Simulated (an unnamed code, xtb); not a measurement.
Zero-point energy: GFN2-xTB against PBE0-D3(BJ) for 16 period-2 species (kcal/mol; each level at its own relaxed geometries; xtb for GFN2-xTB; the unnamed code for the rest; where no basis is named, def2-TZVP; DFT functionals carry a dispersion term only where D3 is named).

```csv
species,quantity,GFN2-xTB,PBE0-D3(BJ),GFN2-xTB − PBE0-D3(BJ)
"[C2H8N]+ (SMILES CC[NH3+]), singlet",harmonic zero-point energy,64.73,67.78,-3.05
"C3H5BN (charge +1), B1C=CC=[NH+]1 (Cs), singlet",harmonic zero-point energy,46.83,49.82,-2.99
"hexafluoroethane (SMILES FC(F)(F)C(F)(F)F), singlet",harmonic zero-point energy,16.47,18.65,-2.18
"C3H6F2 (SMILES C[C@@H](F)CF), singlet",harmonic zero-point energy,54.12,55.96,-1.85
"C5H6, C=C=CC=C (Cs), singlet",harmonic zero-point energy,54.35,56.12,-1.77
"ethylmethylamine (SMILES CCNC), singlet",harmonic zero-point energy,74.32,75.94,-1.62
"C4H5B (SMILES B1C=CC=C1), singlet",harmonic zero-point energy,46.78,48.28,-1.51
"C3H3N (SMILES C#CN=C), singlet",harmonic zero-point energy,29.51,30.97,-1.47
"dimethylamine (SMILES CNC), singlet",harmonic zero-point energy,56.68,58.06,-1.38
"C2F4 (SMILES FC(F)=C(F)F), singlet",harmonic zero-point energy,12.43,13.81,-1.38
"C3H3F (SMILES C#CCF), singlet",harmonic zero-point energy,29.54,30.89,-1.35
"C5H10, C=C(C)CC (C1), singlet",harmonic zero-point energy,84.45,85.78,-1.33
"C3H6O (SMILES CCC=O), singlet",harmonic zero-point energy,51.82,52.99,-1.17
"C4H3N, CC#CC#N (C3v), singlet",harmonic zero-point energy,33.93,34.92,-1.00
"C3H4O, CC=C=O (Cs), singlet",harmonic zero-point energy,37.52,38.41,-0.88
"BH(CH3)2, singlet",harmonic zero-point energy,52.71,52.94,-0.23
```

Over these rows GFN2-xTB lies above PBE0-D3(BJ) in 0 and below it in 16. Mean signed difference -1.57 kcal/mol (median -1.42), mean absolute 1.57 kcal/mol. Range: -3.05 ([C2H8N]+ (SMILES CC[NH3+]), singlet) to -0.23 (BH(CH3)2, singlet); the mean absolute value is 3.3 % of the mean PBE0-D3(BJ) value.

PBE0-D3(BJ) is itself an approximate functional, so these are differences between two approximations. How the rows were picked: each rests on the lowest structure that PBE0-D3(BJ) found for a species, here main-group singlets alone, and only if it has the bonds drawn (isomer and cluster sets apart). 19 such values of this class stand on points that pass the checks (modes over 15 cm⁻¹, clear bonding, no singlet with degenerate open orbitals and, where defined, T1 under 0.022 for singlets or 0.03 for open shells and <S²> within 0.1 of the pure value); species with a large T1 in CCSD(T) are not taken. For 18 of them GFN2-xTB reaches like points (same bonds, angles within 12°, torsions within 30°, angle sums at three-coordinate atoms within 8°) that pass too; the other 1 are left out, so the spread may be understated. These 16, one a species, are a random draw from those not tabulated elsewhere. Differences are taken before rounding.
